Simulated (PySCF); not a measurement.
Screening by computed properties: pick the candidate that meets the target.

All species are isolated and taken at one optimised geometry, non-relativistic unless stated. Electronic properties by PySCF.

Dipoles, sizes and rotational constants follow the conformer. The torsions of the flexible species, by atom-mapped SMILES:
- `[SH:1][SiH:2]([Cl:3])[Cl:4]`: H–S1–Si2–Cl3 161°
- `[CH:1]#[C:2][C:3]([CH3:4])([CH3:5])[OH:6]`: H–O6–C3–C2 57°
- `[CH3:1]/[CH:2]=[C:3](/[CH3:4])[CH:5]=[O:6]`: C2–C3–C5–O6 -7°
- `[SiH3:1][CH2:2][Si@H:3]1[CH2:4][SiH2:5][SiH2:6]1`: Si1–C2–Si3–C4 67°

The conformers of `F[C@H]1CC[SiH2]C[SiH2]1` aren't listed.

(1) Wanted: static isotropic polarisability below 80 au (wB97X-D/def2-SVPD) and lowest singlet excitation above 6.4 eV (TDDFT wB97X-D/def2-SVPD), at GFN2-xTB geometries. Which candidate meets both?
A. `C[Si@@H]1[SiH2]C[Si@H]1[SiH3]`
B. `CC1=CC=CC=C1C#P`
C. `F[C@H]1CC[SiH2]C[SiH2]1`
D. `S[SiH](Cl)Cl`
E. `C#CC(C)(C)O`

(2) Wanted: HOMO energy between -9.4 eV and -9.1 eV (wB97X-D/def2-SVPD) and lowest triplet excitation (Tamm–Dancoff) below 5.3 eV (TDA wB97X-D/def2-SVPD), at GFN2-xTB geometries. Which candidate meets both?
A. `Cc1ccccc1C#P`
B. `F[C@H]1CC[SiH2]C[SiH2]1`
C. `C/C=C(/C)C=O`
D. `S[SiH](Cl)Cl`
E. `C[Si@@H]1[SiH2]C[Si@H]1[SiH3]`
F. `Fc1occ2[n+]1COC2`

(3) Wanted: dipole moment between 0.6 D and 1 D (wB97X-D/def2-SVPD) and smallest rotational constant below 1.6 GHz (GFN2-xTB), at GFN2-xTB geometries. Which candidate meets both?
A. `C/C=C(/C)C=O`
B. `C[Si]1(C)[SiH2][SiH2][SiH2]1`
C. `[SiH3]C[Si@H]1C[SiH2][SiH2]1`
D. `S[SiH](Cl)Cl`
E. `C[Si@@H]1[SiH2]C[Si@H]1[SiH3]`

(4) Wanted: electronic spatial extent ⟨r²⟩ about the centre of nuclear charge between 1510 bohr² and 1600 bohr² (wB97X-D/def2-SVPD) and HOMO–LUMO gap below 9.9 eV (wB97X-D/def2-SVPD), at GFN2-xTB geometries. Which candidate meets both?
A. `C[Si]1(C)[SiH2][SiH2][SiH2]1`
B. `S[SiH](Cl)Cl`
C. `Fc1occ2[n+]1COC2`
D. `Cc1ccccc1C#P`
E. `C(C)(C)(C#C)O`
F. `C[Si@@H]1[SiH2]C[Si@H]1[SiH3]`
G. `[SiH3]C[Si@H]1C[SiH2][SiH2]1`

## Answers

(1) E. Computed values:
```csv
species,static isotropic polarisability,lowest singlet excitation
C#CC(C)(C)O,63.4 au,6.61 eV
S[SiH](Cl)Cl,71.5 au,6.17 eV
F[C@H]1CC[SiH2]C[SiH2]1,96.2 au,7.61 eV
CC1=CC=CC=C1C#P,123.6 au,3.91 eV
C[Si@@H]1[SiH2]C[Si@H]1[SiH3],140.9 au,5.38 eV
```

(2) C. Computed values:
```
                      species  HOMO energy  lowest triplet excitation (Tamm–Dancoff)
             Fc1occ2[n+]1COC2    -14.83 eV                                   4.44 eV
                 S[SiH](Cl)Cl     -9.80 eV                                   5.83 eV
      F[C@H]1CC[SiH2]C[SiH2]1     -9.67 eV                                   7.33 eV
                 C/C=C(/C)C=O     -9.22 eV                                   3.16 eV
C[Si@@H]1[SiH2]C[Si@H]1[SiH3]     -9.00 eV                                   4.81 eV
                 Cc1ccccc1C#P     -8.31 eV                                   2.71 eV
```

(3) E. Computed values:
```
                      species  dipole moment  smallest rotational constant
 [SiH3]C[Si@H]1C[SiH2][SiH2]1         0.39 D                     0.643 GHz
C[Si@@H]1[SiH2]C[Si@H]1[SiH3]         0.74 D                     0.704 GHz
                 S[SiH](Cl)Cl         1.14 D                     1.296 GHz
 C[Si]1(C)[SiH2][SiH2][SiH2]1         1.31 D                     0.898 GHz
                 C/C=C(/C)C=O         2.84 D                     2.000 GHz
```

(4) A. Computed values:
```csv
species,electronic spatial extent ⟨r²⟩ about the centre of nuclear charge,HOMO–LUMO gap
C(C)(C)(C#C)O,583 bohr²,11.86 eV
S[SiH](Cl)Cl,844 bohr²,11.25 eV
Fc1occ2[n+]1COC2,976 bohr²,10.45 eV
Cc1ccccc1C#P,1499 bohr²,7.99 eV
C[Si]1(C)[SiH2][SiH2][SiH2]1,1531 bohr²,9.24 eV
C[Si@@H]1[SiH2]C[Si@H]1[SiH3],1748 bohr²,9.86 eV
[SiH3]C[Si@H]1C[SiH2][SiH2]1,1846 bohr²,9.99 eV
```

Run times: 9 timed runs behind this (TDDFT wB97X-D/def2-SVPD; inputs of 6 to 18 atoms) needed 6.7 s to 2.2 min of wall time each (median 86 s), on one thread of various Arm Neoverse and Intel Xeon processors (where recorded). Some hosts were shared with other jobs, which can slow a run.
